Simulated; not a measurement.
Molecule: CN (charge 0, doublet). 
Coordinates optimised at B3LYP-D3(BJ)/def2-TZVP:
```xyz
2

C      0.0000     0.0000    -0.6258
N      0.0000     0.0000     0.5364
```
Charge 0, spin multiplicity 2.

Wanted: atomisation energy (electronic, to ground-state atoms), in kcal/mol. Valence correlation only, unless marked. Open shells are spin-unrestricted. No spin-orbit coupling. Non-relativistic unless marked X2C. The coupled-cluster limit lacks core correlation, which all-electron functionals hold. CBS marks a two-point X^-3 extrapolation of the correlation energy; Hartree-Fock from the larger set (for Q and 5 zeta extrapolated as (X+1)exp(-9√X)).

The UHF reference is spin-contaminated (<S^2> 0.37 over the pure value in the largest basis). The T1 diagnostic of CCSD in the largest basis is 0.086, which is high, so the coupled-cluster rows are less sure than usual.

```
level                                program  atomisation energy (kcal/mol)
----------------------------  --------------  -----------------------------
PBE-D4/def2-TZVPD            unnamed + dftd4                              ?
BLYP-D4/def2-TZVPD           unnamed + dftd4                              ?
revPBE-D3(BJ)/def2-TZVPD     unnamed + dftd3                          189.3
r2SCAN-D4/def2-TZVPD         unnamed + dftd4                          178.1
PBE0/6-31G*                          unnamed                              ?
LC-wPBE-D3(BJ)/def2-TZVPD    unnamed + dftd3                              ?
B2PLYP-D3(BJ)/def2-TZVPD     unnamed + dftd3                          179.8
SCS-MP2/6-31G                        unnamed                          122.4
CCSD/aug-cc-pVQZ                     unnamed                          166.1
CCSD/cc-pVQZ                         unnamed                          165.6
X2C-CCSD(T)/cc-pVTZ-DK               unnamed                          169.2
CCSD(T)/CBS(cc-pVQZ,cc-pV5Z)         unnamed                          178.1
```

Question: Fill in the missing entries.

Answer: 
- PBE-D4/def2-TZVPD, atomisation energy (kcal/mol): 197.5
- BLYP-D4/def2-TZVPD, atomisation energy (kcal/mol): 191.6
- PBE0/6-31G*, atomisation energy (kcal/mol): 175.7
- LC-wPBE-D3(BJ)/def2-TZVPD, atomisation energy (kcal/mol): 175.6
